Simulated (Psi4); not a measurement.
# HNaS (SMILES [Na][SH]) at BLYP/def2-TZVPPD

What is the energy change on altering one bond length of HNaS at BLYP/def2-TZVPPD? 

The results are computed with Psi4 1.11.

## Step 1: The system as given

HNaS has 3 atoms, charge 0, and is taken as a singlet. SMILES: `[Na][SH]`. The coordinates come from a PBE0-D4/def2-TZVP relaxation.

Bond lengths: Na1–S2 2.475 Å, S2–H3 1.345 Å. Angles: Na1–S2–H3 93.6°.

## Step 2: Energy and forces at BLYP/def2-TZVPPD

hnas.xyz reads:

```xyz
3
HNaS
Na     1.522800    -0.206700     0.802700
S     -0.548100     0.679300    -0.223400
H     -0.985700    -0.537400    -0.592500
```

run.py reads:

```python
import psi4

psi4.set_memory(1600000000)
psi4.set_num_threads(1)
psi4.core.set_output_file('run.log', False)

with open('hnas.xyz') as f:
    atoms = ''.join(f.readlines()[2:])
molecule = psi4.geometry('0 1\n' + atoms + 'symmetry c1')

options = {'puream': True, 'e_convergence': 1e-09, 'd_convergence': 1e-08, 'scf_type': 'pk', 'dft_radial_points': 99, 'dft_spherical_points': 590}
psi4.set_options(options)

e_tot, wfn = psi4.gradient('blyp/def2-TZVPPD', molecule=molecule, return_wfn=True)
print('gradient / Eh bohr^-1')
print(e_tot.np.round(6))
print(f'energy = {wfn.energy():.10f} Eh')
```

Started as:

```bash
$ python run.py
```

run.log:

```text
gradient() will perform analytic gradient computation.

   => Loading Basis Set <=

    Name: DEF2-TZVPPD
    Role: ORBITAL
    Keyword: BASIS

         ---------------------------------------------------------
                                   SCF
                              RKS Reference
                        1 Threads,   1525 MiB Core
         ---------------------------------------------------------

  ==> Geometry <==

    Molecular point group: c1
    Full point group: Cs

    Geometry (in Angstrom), charge = 0, multiplicity = 1:

       Center              X                  Y                   Z               Mass
    ------------   -----------------  -----------------  -----------------  -----------------
         NA           1.371031680823    -0.502432336651     0.000000000000    22.989769282000
         S           -0.938593646694     0.387587251049    -0.000000000000    31.972071174400
         H           -1.499187950458    -0.834632650028    -0.000000000000     1.007825032230

  Running in c1 symmetry.

  Rotational constants: A =      9.60343  B =      0.20262  C =      0.19843 [cm^-1]
  Rotational constants: A = 287903.69525  B =   6074.34959  C =   5948.83775 [MHz]
  Nuclear repulsion =   45.938957895791965

  Charge       = 0
  Multiplicity = 1
  Electrons    = 28
  Nalpha       = 14
  Nbeta        = 14

[... 66 lines left out ...]
    Weights Tolerance      =       1.00E-15
[... 50 lines left out ...]
   @RKS iter   1:  -560.91710611417898   -1.16862e-01   6.63845e-03 DIIS/ADIIS
[... 2 lines left out ...]
   @RKS iter   4:  -561.12206172648632   -4.00386e-02   1.29713e-03 DIIS/ADIIS
[... 2 lines left out ...]
   @RKS iter   7:  -561.13211391236666   -1.43920e-05   4.02468e-05 DIIS
[... 2 lines left out ...]
   @RKS iter  10:  -561.13212461816431   -1.16589e-08   2.35058e-07 DIIS
[... 2 lines left out ...]
  Energy and wave function converged.
[... 35 lines left out ...]
    Nuclear Repulsion Energy =             45.9389578957919653
[... 2 lines left out ...]
    DFT Exchange-Correlation Energy =     -40.5187306053781953
[... 2 lines left out ...]
    Total Energy =                       -561.1321246184019174
[... 16 lines left out ...]
 Dipole Z            :         -0.0000000           -0.0000000           -0.0000000
[... 35 lines left out ...]
  ==> DirectJKGrad: Integral-Direct SCF Gradients <==

    Gradient:                    1
    J tasked:                  Yes
    K tasked:                   No
    wK tasked:                  No
    Integrals threads:           1
    Schwarz Cutoff:          1E-12

  ==> DFT Potential <==

   => LibXC <=

    Version 7.1.2

   => Composite Functional: BLYP <=

    BLYP GGA Exchange-Correlation Functional

    Deriv               =              1
    GGA                 =           TRUE
    Meta                =          FALSE

    Exchange Hybrid     =          FALSE
    MP2 Hybrid          =          FALSE

   => Exchange Functionals <=

    1.0000     XC_GGA_X_B88

   => Correlation Functionals <=

    1.0000     XC_GGA_C_LYP

   => LibXC Density Thresholds  <==

    XC_GGA_C_LYP:  1.00E-14
    XC_GGA_X_B88:  1.00E-15

   => Molecular Quadrature <=

    Radial Scheme          =       TREUTLER
    Pruning Scheme         =           NONE
    Nuclear Scheme         =       TREUTLER

    Blocking Scheme        =         OCTREE
    BS radius alpha        =              1
    Pruning alpha          =              1
    Radial Points          =             99
    Spherical Points       =            590
    Total Points           =         170775
    Total Blocks           =           1417
    Max Points             =            256
    Max Functions          =            102
    Weights Tolerance      =       1.00E-15

  -Total Gradient:
     Atom            X                  Y                   Z
    ------   -----------------  -----------------  -----------------
       1       -0.002623597545     0.001046341599    -0.000000000000
       2        0.000703939012    -0.005373688516     0.000000000000
       3        0.001918768038     0.004329080657     0.000000000000

	total time  =          4 seconds =       0.07 minutes
```

Standard output:

```text
gradient / Eh bohr^-1
[[-0.002624  0.001046 -0.      ]
 [ 0.000704 -0.005374  0.      ]
 [ 0.001919  0.004329  0.      ]]
energy = -561.1321246184 Eh
```

Wall time 13 s (1 thread of Intel Xeon Platinum 8375C at 2.90GHz (Ice Lake), shared host); peak memory 0.63 GiB.

## Step 3: The distorted shape, same level

hnas.json reads:

```json
{
 "schema_name": "qcschema_input",
 "schema_version": 1,
 "molecule": {
  "schema_name": "qcschema_molecule",
  "schema_version": 2,
  "symbols": ["Na", "S", "H"],
  "geometry": [3.29116025, 0.75904818, 1.86564345, -0.62227358, 2.43334553, -0.07340452, -1.86270304, -1.01553882, -1.11966273],
  "molecular_charge": 0,
  "molecular_multiplicity": 1,
  "fix_symmetry": "c1"
 },
 "driver": "gradient",
 "model": {
  "method": "blyp",
  "basis": "def2-TZVPPD"
 },
 "keywords": {
  "puream": true,
  "e_convergence": 1e-09,
  "d_convergence": 1e-08,
  "scf_type": "pk",
  "dft_radial_points": 99,
  "dft_spherical_points": 590,
  "scf_properties": ["WIBERG_LOWDIN_INDICES", "QUADRUPOLE", "DIPOLE"]
 }
}
```

Started as:

```bash
$ psi4 --qcschema hnas.json -n 1 --memory 1600MB
```

stdout, cut to the lines that bear on the results:

```text
[...]
  Running in c1 symmetry.
[...]
  Nuclear repulsion =   43.595390083859336
[...]
  Multiplicity = 1
[...]
  Nalpha       = 14
  Nbeta        = 14
[...]
   @RKS iter   3:  -560.92885828449562   -3.18661e+00   3.72973e-03 DIIS/ADIIS
[...]
   @RKS iter  12:  -561.06175079183686   -2.06001e-10   6.65764e-08 DIIS
[...]
  -Total Gradient:
     Atom            X                  Y                   Z
    ------   -----------------  -----------------  -----------------
       1       -0.002178221125     0.002752365521    -0.000000000000
       2        0.031135841601     0.055130633387    -0.000000000000
       3       -0.028959737636    -0.057883878207    -0.000000000000
[...]
```

The result, in JSON:

```text
{
 "driver": "gradient",
 "model": {
  "method": "blyp",
  "basis": "def2-TZVPPD"
 },
 "success": true,
 "return_result": [-0.0021782211251498707, 0.0027523655207878214, -8.452154527939393e-14, 0.031135841600763707, 0.055130633386889255, -9.875132637322891e-14, -0.028959737636121044, -0.05788387820660837, -1.8557055797724772e-14],
 "properties": {
  "calcinfo_nbasis": 103,
  "calcinfo_nmo": 103,
  "calcinfo_nalpha": 14,
  "calcinfo_nbeta": 14,
  "calcinfo_natom": 3,
  "nuclear_repulsion_energy": 43.595390083859336,
  "return_energy": -561.0617507918623,
  "return_gradient": [-0.0021782211251498707, 0.0027523655207878214, -8.452154527939393e-14, 0.031135841600763707, 0.055130633386889255, -9.875132637322891e-14, -0.028959737636121044, -0.05788387820660837, -1.8557055797724772e-14],
  "scf_one_electron_energy": -866.5000248180479,
  "scf_two_electron_energy": 302.24090710629184,
  "scf_xc_energy": -40.39802316396556,
  "scf_dipole_moment": [2.921689897653942, -0.9575468271914284, 3.215437848534861e-12],
  "scf_total_energy": -561.0617507918623,
  "scf_total_gradient": [-0.0021782211251498707, 0.0027523655207878214, -8.452154527939393e-14, 0.031135841600763707, 0.055130633386889255, -9.875132637322891e-14, -0.028959737636121044, -0.05788387820660837, -1.8557055797724772e-14],
  "scf_iterations": 14
 }
}
```

Wall time 14 s (1 thread of Intel Xeon Platinum 8375C at 2.90GHz (Ice Lake), shared host); peak memory 0.62 GiB.

## Step 4: Outcome

At BLYP/def2-TZVPPD:

```
                                                         quantity          value
                                        first shape: total energy  -561.13212 Eh
                                       first shape: dipole moment         7.68 D
                                         first shape: HOMO energy       -4.15 eV
                                         first shape: LUMO energy       -2.29 eV
                                       first shape: HOMO–LUMO gap        1.86 eV
                            first shape: largest force on an atom     0.279 eV/Å
                                    distorted shape: total energy  -561.06175 Eh
                                   distorted shape: dipole moment         7.81 D
                                     distorted shape: HOMO energy       -4.27 eV
                                     distorted shape: LUMO energy       -2.52 eV
                                   distorted shape: HOMO–LUMO gap        1.75 eV
                        distorted shape: largest force on an atom     3.328 eV/Å
energy change with the S2–H3 bond stretched from 1.345 to 2.017 Å       1.915 eV
```

What this shows: One bond (distorted shape) is far stretched, which a spin-restricted single reference describes badly; a broken-symmetry solution may lie lower. With the S2–H3 bond stretched from 1.345 to 2.017 Å the energy rises by 1.91 eV (185 kJ/mol). The first shape isn't relaxed at this level, so the change isn't measured from a minimum. A restricted reference can't describe the breaking bond well at this length. The largest force (first shape) is 0.28 eV/Å: the shape isn't a stationary point for this species at this level.
